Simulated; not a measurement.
Input (B2PLYP/def2-TZVPD):

Input:
```yaml
crystal:
  periodic: [false, false, false]
  atoms:
    - {symbol: C, position_ang: [-0.00000000, -0.00000000, -0.63014053]}
    - {symbol: N, position_ang: [0.00000000, 0.00000000, 0.54012046]}
basis:
  gaussian:
    orbitals: def2-TZVPD
hamiltonian:
  xc: {name: B2PLYP}
total_charge: -1
magnetization: {spin_polarized: false}
correlation: {electrons: outside_noble_gas}
```

End of the output:

```
integrals: 0.02 GiB planned
468 factors; integrals over basis functions are off by at most 1.1e-3 eV
mean field: 0.14 GiB planned
mean field evaluation 1: about -2522.5115 eV, gradient 8.6e0 eV
mean field evaluation 2: about -2522.5127 eV, gradient 8.6e0 eV
mean field evaluation 4: about -2522.7454 eV, gradient 2.4e0 eV
mean field evaluation 8: about -2522.7578 eV, gradient 7.8e-3 eV
mean field evaluation 16: about -2522.7578 eV, gradient 4.3e-6 eV
mean field -2522.75781932 eV, -92.7096398734 hartree, gradient 4.3e-6 eV, S^2 0.000000; 0 other end points of the search recorded, 0 dependent functions left out
2 core orbitals not correlated
reference -2522.75792961 eV, -92.7096439266 hartree; 5, 5 occupied and 67, 67 virtual orbitals, 468 factors
second order -11.68228571 eV of doubles, -0.00000000 eV of singles
Total energy: -2525.91214675 eV, -92.8255592685 hartree
```
